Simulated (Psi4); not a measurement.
# A workflow on PO (Phosphorus monoxide)

Wanted: a geometry optimisation (UPBEh-3c/def2-mSVP), then vibrational wavenumbers, then the energy (UMP2/def2-TZVPP) of PO (Phosphorus monoxide). 

The results are computed with Psi4 1.11.

### Step 1. The molecule

PO has 2 atoms, charge 0, and is taken as a doublet. As SMILES, `O=[P]`. Geometry: relaxed at GFN2-xTB. The run starts from this shape.

Bond lengths: O1–P2 1.455 Å.

### Step 2. A structure relaxation at UPBEh-3c/def2-mSVP (density fitting) (run 1)

Contents of op.py:

```python
import psi4

psi4.set_memory('1600 MB')
psi4.set_num_threads(1)
psi4.set_output_file('output.dat', False)

mol = psi4.geometry("""
0 2
O      0.000000     0.000000     0.000000
P      0.000000     0.000000     1.455090
""")

options = {'reference': 'uks', 'geom_maxiter': 60}
psi4.set_options(options)

result = psi4.optimize('pbeh-3c', molecule=mol)
print('E =', round(result, 9))
print(mol.to_string(dtype='xyz', units='Angstrom'))
for k, v in sorted(psi4.core.scalar_variables().items()):
    print(f'{k:45s} {v:18.10f}')
```

Started as:

```
$ python op.py
```

output.dat:

```text
Psi4 1.11 release

gradient() will perform analytic gradient computation.

   => Loading Basis Set <=

    Name: DEF2-MSVP
    Role: ORBITAL
    Keyword: BASIS

   => PBEH3C: Empirical Dispersion <=

        s6 =       1.000000
        s8 =       0.000000
        a1 =       0.486000
        a2 =       4.500000

         ---------------------------------------------------------
                                   SCF
                              UKS Reference
                        1 Threads,   1525 MiB Core
         ---------------------------------------------------------

  ==> Geometry <==

    Molecular point group: c2v
    Full point group: C_inf_v

    Geometry (in Angstrom), charge = 0, multiplicity = 2:

       Center              X                  Y                   Z               Mass
    ------------   -----------------  -----------------  -----------------  -----------------
         O            0.000000000000     0.000000000000    -0.959567409422    15.994914619570
         P            0.000000000000     0.000000000000     0.495522590578    30.973761998420

  Running in c2v symmetry.

  Rotational constants: A = ************  B =      0.75483  C =      0.75483 [cm^-1]
  Rotational constants: A = ************  B =  22629.23788  C =  22629.23788 [MHz]
  Nuclear repulsion =   43.640781862565198

  Charge       = 0
  Multiplicity = 2
  Electrons    = 23
  Nalpha       = 12
  Nbeta        = 11

  ==> Algorithm <==

  SCF Algorithm Type is DF.
  DIIS enabled.
  MOM disabled.
  Fractional occupation disabled.
  Guess Type is SAD.
  Energy threshold   = 1.00e-08
  Density threshold  = 1.00e-08
  Integral threshold = 1.00e-12

  ==> Primary Basis <==

  Basis Set: DEF2-MSVP
    Blend: DEF2-MSVP
    Number of shells: 15
    Number of basis functions: 33
    Number of Cartesian functions: 35
    Spherical Harmonics?: true
    Max angular momentum: 2

  ==> DFT Potential <==

   => LibXC <=

    Version 7.1.2

   => Composite Functional: PBEH3C <=

    PBE Hybrid based 3C composite method with a small basis set, gCP and D3(BJ)

    Deriv               =              1
    GGA                 =           TRUE
    Meta                =          FALSE

    Exchange Hybrid     =           TRUE
    MP2 Hybrid          =          FALSE

   => Exchange Functionals <=

    0.5800     XC_GGA_X_PBE

   => Exact (HF) Exchange <=

    0.4200               HF

   => Correlation Functionals <=

    1.0000     XC_GGA_C_PBE

   => LibXC Density Thresholds  <==

    XC_GGA_C_PBE:  1.00E-12
    XC_GGA_X_PBE:  1.00E-15

   => Molecular Quadrature <=

    Radial Scheme          =       TREUTLER
    Pruning Scheme         =           NONE
    Nuclear Scheme         =       TREUTLER

    Blocking Scheme        =         OCTREE
    BS radius alpha        =              1
    Pruning alpha          =              1
    Radial Points          =             75
    Spherical Points       =            302
    Total Points           =          42224
    Total Blocks           =            384
    Max Points             =            254
    Max Functions          =             32
    Weights Tolerance      =       1.00E-15

   => Loading Basis Set <=

    Name: (DEF2-MSVP AUX)
    Role: JKFIT
    Keyword: DF_BASIS_SCF

  ==> Integral Setup <==

  DFHelper Memory: AOs need 0.002 GiB; user supplied 1.081 GiB.
  SCF_SUBTYPE=INCORE selected. In-core MEM_DF algorithm will be used.
  Using in-core AOs.

  ==> MemDFJK: Density-Fitted J/K Matrices <==

    J tasked:                   Yes
    K tasked:                   Yes
    wK tasked:                   No
    Memory [MiB]:              1107
    Algorithm:                 Core
    Schwarz Cutoff:           1E-12
    Mask sparsity (%):       0.3673
    Fitting Condition:        1E-10

   => Auxiliary Basis Set <=

  Basis Set: (DEF2-MSVP AUX)
    Blend: DEF2-UNIVERSAL-JKFIT
    Number of shells: 63
    Number of basis functions: 205
    Number of Cartesian functions: 248
    Spherical Harmonics?: true
    Max angular momentum: 4

  Cached 100.0% of DFT collocation blocks in 0.036 [GiB].

  Minimum eigenvalue in the overlap matrix is 2.9376858156E-02.
  Reciprocal condition number of the overlap matrix is 9.1702000087E-03.
    Using symmetric orthogonalization.

  ==> Pre-Iterations <==

  SCF Guess: Superposition of Atomic Densities via on-the-fly atomic UHF (no occupation information).

   -------------------------
    Irrep   Nso     Nmo
   -------------------------
     A1        17      17
     A2         2       2
     B1         7       7
     B2         7       7
   -------------------------
    Total      33      33
   -------------------------

  ==> Iterations <==

                           Total Energy        Delta E     RMS |[F,P]|

[... 1 line left out ...]
   @DF-UKS iter   1:  -415.83209740964207   -3.07737e-01   2.86714e-02 ADIIS/DIIS
[... 2 lines left out ...]
   @DF-UKS iter   4:  -415.96544474991367   -1.16812e-02   4.09148e-04 ADIIS/DIIS
[... 2 lines left out ...]
   @DF-UKS iter   7:  -415.96550213671770   -4.26195e-07   9.63353e-06 DIIS
[... 2 lines left out ...]
   @DF-UKS iter  10:  -415.96550234572487   -1.68760e-08   6.51699e-07 DIIS
[... 2 lines left out ...]
   @DF-UKS iter  13:  -415.96550234645917   -1.42109e-12   8.70521e-09 DIIS
[... 10 lines left out ...]
   @S^2 Expected:                7.500000000E-01
[... 2 lines left out ...]
   @S   Observed:                5.000000000E-01
[... 50 lines left out ...]
    Nuclear Repulsion Energy =             43.6407818625651984
[... 2 lines left out ...]
    DFT Exchange-Correlation Energy =     -18.4080364858628798
[... 2 lines left out ...]
    Total Energy =                       -415.9655023464591750
[... 25 lines left out ...]
 Dipole Z            :          1.2714534           -0.4605270            0.8109263
[... 106 lines left out ...]
	Measures of convergence in internal coordinates in au.
[... 78 lines left out ...]
    Weights Tolerance      =       1.00E-15
[... 45 lines left out ...]
   @DF-UKS iter   1:  -415.96627542146416   -1.90778e-02   5.02973e-04 ADIIS/DIIS
[... 2 lines left out ...]
   @DF-UKS iter   4:  -415.96633280111439   -9.31712e-07   2.25742e-05 DIIS
[... 2 lines left out ...]
   @DF-UKS iter   7:  -415.96633289315400   -6.22038e-10   4.16641e-07 DIIS
[... 2 lines left out ...]
   @DF-UKS iter  10:  -415.96633289375808   -9.94760e-12   2.54465e-08 DIIS
[... 10 lines left out ...]
   @Spin Contamination Metric:   4.452043701E-03
[... 2 lines left out ...]
   @S   Expected:                5.000000000E-01
[... 9 lines left out ...]
  @DF-UKS Final Energy:  -415.96633289375853
[... 5 lines left out ...]
    Two-Electron Energy =                 219.9601072019743242
[... 2 lines left out ...]
    VV10 Nonlocal Energy =                  0.0000000000000000
[... 25 lines left out ...]
 Dipole Y            :          0.0000000            0.0000000            0.0000000
[... 74 lines left out ...]
	                                 ==> Convergence Check <==
[... 8 lines left out ...]
	  Convergence Criteria     1.00e-06 *    3.00e-04 *             o    1.20e-03 *             o
[... 82 lines left out ...]
   @DF-UKS iter   0:  -415.96197705216008   -4.15962e+02   8.56068e-04
[... 2 lines left out ...]
   @DF-UKS iter   3:  -415.96636554379484   -6.88450e-06   1.76004e-05 DIIS
[... 2 lines left out ...]
   @DF-UKS iter   6:  -415.96636560167735   -1.33127e-10   1.72268e-07 DIIS
[... 2 lines left out ...]
   @DF-UKS iter   9:  -415.96636560177342   -8.81073e-12   1.44734e-08 DIIS
[... 10 lines left out ...]
   @Spin Contamination Metric:   4.466205201E-03
[... 2 lines left out ...]
   @S   Expected:                5.000000000E-01
[... 9 lines left out ...]
  @DF-UKS Final Energy:  -415.96636560177365
[... 5 lines left out ...]
    Two-Electron Energy =                 219.8227881477251344
[... 2 lines left out ...]
    VV10 Nonlocal Energy =                  0.0000000000000000
[... 25 lines left out ...]
 Dipole Y            :          0.0000000            0.0000000            0.0000000
[... 74 lines left out ...]
	                                 ==> Convergence Check <==
[... 8 lines left out ...]
	  Convergence Criteria     1.00e-06 *    3.00e-04 *             o    1.20e-03 *             o
[... 66 lines left out ...]
   @DF-UKS iter   1:  -415.96636574784526   -3.09379e-04   8.21916e-06 DIIS
[... 2 lines left out ...]
   @DF-UKS iter   4:  -415.96636576308839   -2.66709e-10   3.69283e-07 DIIS
[... 2 lines left out ...]
   @DF-UKS iter   7:  -415.96636576311369   -2.27374e-13   8.56165e-09 DIIS
[... 10 lines left out ...]
   @S^2 Expected:                7.500000000E-01
[... 2 lines left out ...]
   @S   Observed:                5.000000000E-01
[... 6 lines left out ...]
       1A1   -77.809821     2A1   -19.530687     3A1    -6.881801
       1B2    -4.973881     1B1    -4.973375     4A1    -4.969616
       5A1    -1.129767     6A1    -0.622900     2B1    -0.471846
       7A1    -0.443964     2B2    -0.438983     3B1    -0.239739

    Alpha Virtual:

       3B2    -0.092107     8A1     0.087017     9A1     0.270405
       4B1     0.545079     1A2     0.550058     4B2     0.551457
      10A1     0.552120    11A1     0.603180     5B1     0.639590
       5B2     0.652970    12A1     0.853232     6B1     1.050618
       6B2     1.059117    13A1     1.194849    14A1     1.783047
       2A2     1.847354    15A1     1.847850     7B2     2.089585
       7B1     2.090356    16A1     2.758104    17A1    25.367525

    Beta Occupied:

       1A1   -77.806082     2A1   -19.521877     3A1    -6.877859
       1B2    -4.971668     4A1    -4.967763     1B1    -4.958579
       5A1    -1.110699     6A1    -0.588061     2B2    -0.432515
       7A1    -0.422550     2B1    -0.408153

    Beta Virtual:

       3B2    -0.079701     3B1    -0.044209     8A1     0.100771
       9A1     0.285553     4B2     0.557997     4B1     0.583428
      10A1     0.591188     1A2     0.592869    11A1     0.612508
       5B2     0.657812     5B1     0.688682    12A1     0.860764
       6B2     1.063104     6B1     1.080562    13A1     1.206624
      14A1     1.792201     2A2     1.863468    15A1     1.864080
       7B2     2.092075     7B1     2.111316    16A1     2.767755
      17A1    25.378831

    Final Occupation by Irrep:
             A1    A2    B1    B2
    DOCC [     7,    0,    2,    2 ]
    SOCC [     0,    0,    1,    0 ]
    NA   [     7,    0,    3,    2 ]
    NB   [     7,    0,    2,    2 ]

  @DF-UKS Final Energy:  -415.96636576311369

   => Energetics <=

    Nuclear Repulsion Energy =             42.8847871331377846
    One-Electron Energy =                -660.2680336106704999
    Two-Electron Energy =                 219.8131277723192909
    DFT Exchange-Correlation Energy =     -18.3966104970019622
    Empirical Dispersion Energy =           0.0003634391016939
    VV10 Nonlocal Energy =                  0.0000000000000000
    Total Energy =                       -415.9663657631136857

  UHF NO Occupations:
  HONO-2 :    2 B1 1.9991446
  HONO-1 :    7 A1 1.9987348
  HONO-0 :    3 B1 1.0000000
  LUNO+0 :    8 A1 0.0012652
  LUNO+1 :    4 B1 0.0008554
  LUNO+2 :    9 A1 0.0000572
  LUNO+3 :    3 B2 0.0000494

Computation Completed

Properties will be evaluated at   0.000000,   0.000000,   0.000000 [a0]

Properties computed using the SCF density matrix

 Multipole Moments:

 ------------------------------------------------------------------------------------
     Multipole            Electronic (a.u.)      Nuclear  (a.u.)        Total (a.u.)
 ------------------------------------------------------------------------------------

 L = 1.  Multiply by 2.5417464519 to convert [e a0] to [Debye]
 Dipole X            :          0.0000000            0.0000000            0.0000000
 Dipole Y            :          0.0000000            0.0000000            0.0000000
 Dipole Z            :          1.3110854           -0.4686454            0.8424400
 Magnitude           :                                                    0.8424400

 ------------------------------------------------------------------------------------

	total time  =          1 seconds =       0.02 minutes

         ------------------------------------------------------------
                                   SCF GRAD
         ------------------------------------------------------------

  ==> Geometry <==

    Molecular point group: c2v
    Full point group: C_inf_v

    Geometry (in Angstrom), charge = 0, multiplicity = 2:

       Center              X                  Y                   Z               Mass
    ------------   -----------------  -----------------  -----------------  -----------------
         O            0.000000000000     0.000000000000    -0.976483149304    15.994914619570
         P            0.000000000000     0.000000000000     0.504257913564    30.973761998420

  Nuclear repulsion =   42.884787133137785

   => Molecular Quadrature <=

    Radial Scheme          =       TREUTLER
    Pruning Scheme         =           NONE
    Nuclear Scheme         =       TREUTLER

    Blocking Scheme        =         OCTREE
    BS radius alpha        =              1
    Pruning alpha          =              1
    Radial Points          =             75
    Spherical Points       =            302
    Total Points           =          42224
    Total Blocks           =            382
    Max Points             =            255
    Max Functions          =             32
    Weights Tolerance      =       1.00E-15

  -Total Gradient:
     Atom            X                  Y                   Z
    ------   -----------------  -----------------  -----------------
       1       -0.000000000000     0.000000000000     0.000040378293
       2        0.000000000000     0.000000000000    -0.000027144405

	total time  =          0 seconds =       0.00 minutes

    			-----------------------------------------

    			 OPTKING 3.0: for geometry optimizations

    			        with contributions from

    			-----------------------------------------

	                            ===> Fragment 1 <==

	 Z (Atomic Numbers)          Masses                          Geom
	       8.000000            15.994915          0.00000000  0.00000000 -1.84528572
	      15.000000            30.973762          0.00000000  0.00000000  0.95290935

	 - Coordinate -           - BOHR/RAD -       - ANG/DEG -
	 R(1,2)           =         2.798195           1.480741

	        --- Internal Coordinate Step in ANG or DEG, aJ/ANG or AJ/DEG ---
	-------------------------------------------------------------------------------
	           Coordinate      Previous         Force          Change          New
	           ----------      --------        ------          ------        ------
	               R(1,2)       1.48074        0.00028        0.00002       1.48076
	-------------------------------------------------------------------------------

	                                 ==> Convergence Check <==

	Measures of convergence in internal coordinates in au.

	Criteria marked as inactive (o), active & met (*), and active & unmet ( ).

	----------------------------------------------------------------------------------------------
	   Step    Total Energy     Delta E     Max Force     RMS Force      Max Disp      RMS Disp
	----------------------------------------------------------------------------------------------
	  Convergence Criteria     1.00e-06 *    3.00e-04 *             o    1.20e-03 *             o
	----------------------------------------------------------------------------------------------
	     4    -415.96636576   -1.61e-07 *    3.38e-05 *    3.38e-05 o    4.49e-05 *    4.49e-05 o  ~
	----------------------------------------------------------------------------------------------

Next Geometry in Ang
	Fragment 1 (Ang)

	    O   0.0000000000   0.0000000000  -0.9764950325
	    P   0.0000000000   0.0000000000   0.5042697967

    Final optimized geometry and variables:
    Molecular point group: c2v
    Full point group: C_inf_v

    Geometry (in Angstrom), charge = 0, multiplicity = 2:

    O            0.000000000000     0.000000000000    -0.976483149304
    P            0.000000000000     0.000000000000     0.504257913564

[set-up sections that repeat, and orbital energies of the middle runs, are left out above]
```

Standard output:

```text
Optimizer: Optimization complete!
E = -415.966365763
2
0 2 OP
O                     0.000000000000     0.000000000000    -0.976483149304
P                     0.000000000000     0.000000000000     0.504257913564

CURRENT ENERGY                                   -415.9663657631
CURRENT REFERENCE ENERGY                         -415.9663657631
DD SOLVATION ENERGY                                 0.0000000000
DFT FUNCTIONAL TOTAL ENERGY                      -415.9667292022
DFT TOTAL ENERGY                                 -415.9663657631
DFT VV10 ENERGY                                     0.0000000000
DFT XC ENERGY                                     -18.3966104970
DISPERSION CORRECTION ENERGY                       -0.0002924724
GRID ELECTRONS ALPHA                               12.0000015513
GRID ELECTRONS BETA                                11.0000011938
GRID ELECTRONS TOTAL                               23.0000027451
NUCLEAR REPULSION ENERGY                           42.8847871331
ONE-ELECTRON ENERGY                              -660.2680336107
OPTIMIZATION ITERATIONS                             4.0000000000
PBEH3C DISPERSION CORRECTION ENERGY                -0.0002924724
PCM POLARIZATION ENERGY                             0.0000000000
PE ENERGY                                           0.0000000000
SCF ITERATION ENERGY                             -415.9663657631
SCF ITERATIONS                                      7.0000000000
SCF TOTAL ENERGY                                 -415.9663657631
TWO-ELECTRON ENERGY                               219.8131277723
XC GRID RADIAL POINTS                              75.0000000000
XC GRID SPHERICAL POINTS                          302.0000000000
XC GRID TOTAL POINTS                            42224.0000000000
```

It took 6.6 s on 1 thread of Intel Xeon 6975P-C (Granite Rapids), shared host; peak memory 0.27 GiB.

The path in brief:

```tsv
step	energy from the first frame kept (eV)	largest force (eV/Å)
0	0.0000	1.8760
1	-0.0226	0.3522
2	-0.0235	0.0249
3	-0.0235	0.0021
```

After the run. Bond lengths: O1–P2 1.481 Å.

(Continued in part 2 of 2.)
